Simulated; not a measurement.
Geometry (Å), basis def2-TZVPD:
```xyz
2

Li     0.00000     0.00000    -1.17116
F      0.00000     0.00000     0.39039
```

Output of a run of the program:

```
Functional definition: SVWN5
integrals: 0.01 GiB planned
362 factors; their error is unknown
mean field: 0.11 GiB planned
mean field evaluation 1: about -2882.6928 eV, gradient 5.8e1 eV
mean field evaluation 2: about -2871.9590 eV, gradient 8.3e1 eV
mean field evaluation 4: about -2891.0902 eV, gradient 6.0e-1 eV
mean field evaluation 8: about -2891.0894 eV, gradient 1.6e-2 eV
mean field evaluation 16: about -2891.0894 eV, gradient 1.1e-4 eV
mean field evaluation 32: about -2890.6207 eV, gradient 1.9e-5 eV
mean field -2891.08938614 eV, -106.2455752901 hartree, gradient 4.9e-6 eV, S^2 0.751204; 7 other end points of the search recorded, 0 dependent functions left out
reference -2891.08940615 eV, -106.2455760251 hartree; 6, 5 occupied and 51, 52 virtual orbitals, 362 factors
Total energy: -2891.08940615 eV, -106.2455760251 hartree
```

### Question
Write an input that produces this run.

### Answer
One answer among several that fit: 
Input:
```yaml
crystal:
  periodic: [false, false, false]
  atoms:
    - {symbol: Li, position_ang: [-0.00000000, -0.00000000, -1.17116215]}
    - {symbol: F, position_ang: [0.00000000, 0.00000000, 0.39038738]}
basis:
  gaussian:
    orbitals: def2-TZVPD
hamiltonian:
  xc: {name: SVWN5}
total_charge: 1
magnetization: {spin_polarized: true, initial_magnetization: 1}
```
